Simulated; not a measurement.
**CHS: rigid scan of one bond length**

How does the energy of CHS change as one bond is stretched? A script is to give a rigid scan of one bond length; the system is CHS. SMILES: [CH]=S.

Computed with an electronic-structure code through its Python package. Level of theory: CCSD(T)/cc-pVDZ.

## 1. The structure

Bond lengths: C1–S2 1.433 Å, C1–H3 1.084 Å. Angles: S2–C1–H3 120.0°.

Input file chs.xyz:

```xyz
3

C    -0.14950    0.40480    0.00000
S     1.16750   -0.16020    0.00000
H    -1.01800   -0.24450    0.00000
```

## 2. The script

Input file run_scan.py:

```python
# -*- coding: utf-8 -*-
'''Potential curve of CHS along one bond.'''

import warnings

import dft as az
import numpy as np

warnings.simplefilter('ignore', az.DeckWarning)

chs = az.Crystal.molecule_from_extxyz('chs.xyz')

symbols = [site.symbol for site in chs.cartesian_sites]
start = np.array([site.position_ang for site in chs.cartesian_sites])
axis = (start[2] - start[0]) / np.linalg.norm(start[2] - start[0])
moving = [2]
lengths, energies = [0.954, 0.998, 1.041, 1.084, 1.128, 1.171, 1.215, 1.28], []
for length in lengths:
    xyz = start.copy()
    xyz[moving] += (length - np.linalg.norm(start[2] - start[0])) * axis
    point = az.Crystal.molecule()
    for symbol, place in zip(symbols, xyz):
        point = point.atom(symbol, place.tolist())
    calculation = (
        point.calculation()
        .basis(gaussian='cc-pVDZ')  # atom-centred Gaussian functions
        .correlation('CCSD(T)')  # correlation on top of the mean field
        .spin('collinear', total=1)  # spin-polarised run
    )
    rep = calculation.run(threads=1).report
    energies.append(rep['free_energy_ev'])
    print(f'r = {length:6.3f} A  E = {energies[-1]:.5f} eV  <S^2> = {abs(rep["mean_field"]["state"]["spin_squared"]):.3f}')

# quartic fit about the minimum
fit = np.polynomial.Polynomial.fit(lengths, np.array(energies) - min(energies), 4).convert()
roots = [r.real for r in fit.deriv().roots() if abs(r.imag) < 1e-9 and fit.deriv(2)(r.real) > 0]
r_e = min(roots, key=lambda r: abs(r - lengths[int(np.argmin(energies))]))
print(f'minimum of the fit at {r_e:.4f} A, force constant {fit.deriv(2)(r_e):.2f} eV/A^2')
```

## 3. The input behind the calls

The package turns the script's settings into the engine's input (first run):

```yaml
crystal:
  periodic: [false, false, false]
  atoms:
    - { symbol: C, position_ang: [-0.1495, 0.4048, 0.0] }
    - { symbol: S, position_ang: [1.1675, -0.1602, 0.0] }
    - { symbol: H, position_ang: [-0.9135753510538265, -0.16643100223287222, 0.0] }
basis:
  gaussian:
    orbitals: cc-pVDZ
magnetization:
  spin_polarized: true
  initial_magnetization: 1.0
correlation:
  method: ccsd_t
```

## 4. Running it

On the command line:

```console
$ python run_scan.py
```

The log of the run:

```text
r =  0.954 A  E = -11867.67023 eV  <S^2> = 0.783
r =  0.998 A  E = -11867.95817 eV  <S^2> = 0.782
r =  1.041 A  E = -11868.12531 eV  <S^2> = 0.782
r =  1.084 A  E = -11868.20412 eV  <S^2> = 0.781
r =  1.128 A  E = -11868.21394 eV  <S^2> = 0.780
r =  1.171 A  E = -11868.17065 eV  <S^2> = 0.779
r =  1.215 A  E = -11868.08598 eV  <S^2> = 0.779
r =  1.280 A  E = -11867.90964 eV  <S^2> = 0.778
minimum of the fit at 1.1123 A, force constant 30.99 eV/A^2
```

It took 10 s on 1 thread of Arm Neoverse V2, shared host; peak memory 0.17 GiB.

## 5. Inputs of later runs

The engine's inputs for some of the other runs:

Run 4, against run 1:

```diff
@@ -6 +6 @@
-    - { symbol: H, position_ang: [-0.9135753510538265, -0.16643100223287222, 0.0] }
+    - { symbol: H, position_ang: [-1.0176946336921886, -0.24427170484322175, 0.0] }
```

Run 6, against run 1:

```diff
@@ -6 +6 @@
-    - { symbol: H, position_ang: [-0.9135753510538265, -0.16643100223287222, 0.0] }
+    - { symbol: H, position_ang: [-1.0873744613040155, -0.29636509812860945, 0.0] }
```

Run 8, against run 1:

```diff
@@ -6 +6 @@
-    - { symbol: H, position_ang: [-0.9135753510538265, -0.16643100223287222, 0.0] }
+    - { symbol: H, position_ang: [-1.1746744752084883, -0.3616315333942101, 0.0] }
```

## 6. Run by run

One row for each of the 8 runs:

| run | distance (Å) | energy from run 5 (eV) | <S²> | iterations in all | CPU time (s) |
| --- | --- | --- | --- | --- | --- |
| 1 | 0.95 | 0.5437 | 0.78 | 163 | 1.4 |
| 2 | 1.00 | 0.2558 | 0.78 | 128 | 1.3 |
| 3 | 1.04 | 0.0886 | 0.78 | 104 | 1 |
| 4 | 1.08 | 0.0098 | 0.78 | 130 | 1.3 |
| 5 | 1.13 | 0.0000 | 0.78 | 132 | 1.3 |
| 6 | 1.17 | 0.0433 | 0.78 | 97 | 1.1 |
| 7 | 1.22 | 0.1280 | 0.78 | 90 | 1.1 |
| 8 | 1.28 | 0.3043 | 0.78 | 97 | 1.1 |

## 7. What came out

```
                        quantity     value
bond length at the fit's minimum  1.1123 Å
                   runs compared         8
                 range of energy  0.544 eV
      lowest point, distance (Å)      1.13
```

The curve has its lowest point inside the range, at 1.13. The ends stand 0.544 and 0.304 eV above it. The distance scanned is the script's pair 0, 2. Notes:
- The rest of the molecule is held rigid at a force-field or estimated start geometry, and the basis set is modest; single-reference methods fail as a bond breaks.
- The species is open-shell (spin multiplicity 2).
